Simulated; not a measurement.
Compare A (`[CH2]C(F)F`•) with its isomer B (`C[C](F)F`•).

Program: an electronic-structure code. Geometries: PBE0-D4/def2-TZVP. ΔE: electronic, gas phase. CCSD(T)/CBS adds triple-zeta CCSD(T) − MP2 to the extrapolated MP2 energy (def2 sets, frozen cores). This one scheme is used for every species. DFT in def2-TZVPP. No spin–orbit coupling; open shells (•) take unrestricted orbitals.

A:

Z-matrix (Å, degrees):
```
C
F 1 1.362
F 1 1.361 2 107.7
C 1 1.473 2 110.7 3 121.2
H 1 1.100 2 106.8 3 -114.5
H 4 1.081 1 119.5 2 -151.6
H 4 1.081 1 119.4 2 35.8
```

B:

Z-matrix (Å, degrees):
```
C
C 1 1.480
H 1 1.089 2 109.8
H 1 1.089 2 109.7 3 -120.1
H 1 1.098 2 110.5 3 120.0
F 2 1.331 1 115.5 3 175.0
F 2 1.331 1 115.5 3 -55.4
```

Question: Which is lower in electronic energy at CCSD(T)/CBS, and by how much? (An estimate is asked.)

Answer: The calculation gave: B, by 4.5 kcal/mol.

Question: Give E(B) − E(A) in kcal/mol with HF/def2-TZVPP, CCSD/def2-TZVPP, ωB97M-V, MP2/def2-TZVPP, PBE-D4, r2SCAN-D4, B2PLYP. (Best estimate.)

Answer: Computed: HF/def2-TZVPP -3.0, CCSD/def2-TZVPP -4.0, ωB97M-V -5.1, MP2/def2-TZVPP -4.8, PBE-D4 -7.5, r2SCAN-D4 -6.0, B2PLYP -5.5. None reverses the order clearly.

Question: Does the order hold for the free energy at 298.15 K (harmonic terms from PBE0-D4)? (An estimate is asked.)

Answer: The calculation gave: Yes: G(B) − G(A) = -2.7 kcal/mol. Modes under 60 cm⁻¹, often nearly free rotors, make the harmonic entropy too high.

Largest T1 diagnostic: 0.014.

From BLYP to BHLYP (50 % exact exchange), in def2-TZVPP and without D4, E(B) − E(A) moves by +2.0 kcal/mol. At CCSD(T), def2-SVP lies −1.4 kcal/mol from the extrapolated value and def2-TZVPP +0.1 kcal/mol.

Wall-clock times of runs on species here (7 atoms): PBE-D4/def2-TZVPP single point (2 runs), 2 s each on 2 threads; CCSD(T)/def2-TZVPP single point (2 runs), 4.5 to 5 s each on one NVIDIA H100 GPU, with 2 threads; B97M-V/def2-TZVPP single point (2 runs), 7 to 7.5 s each on 2 threads; PBE0-D4/def2-TZVP vibrational analysis (2 runs), 68 to 71 s each on 2 threads. The processor was AMD EPYC 7R13. The hosts and some GPUs were shared with other jobs. The program was a development build.
